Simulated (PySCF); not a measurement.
PySCF input:

```python
from pyscf import gto, scf, dft

mol = gto.M(
    atom='''
    S    -0.00044994   -0.00182759    0.34310573
    O     0.01517627    1.33594181   -0.33598011
    O    -0.01427640   -1.33228663   -0.35023134
    ''',
    basis='def2-tzvpd',
    charge=0,
    spin=2,
    verbose=4,
)

mf = dft.UKS(mol, xc='mn15').density_fit(auxbasis='def2-universal-jkfit')
mf.grids.level = 4
mf.conv_tol = 1e-9
mf.max_cycle = 100
mf.max_memory = 1500
mf.kernel()
if not mf.converged:
    mf = mf.newton()
    mf.kernel(mf.make_rdm1())
for _ in range(2):
    mo, _, stable, _ = mf.stability(return_status=True)
    if stable:
        break
    mf.kernel(mf.make_rdm1(mo, mf.mo_occ))
mf.analyze()
```

### Question
Predict the final energy.

### Answer
-548.33904 Eh (MN15/def2-TZVPD).

This is an excited triplet: at this geometry the singlet lies 2.83 eV lower at wB97M-V/def2-TZVPD.
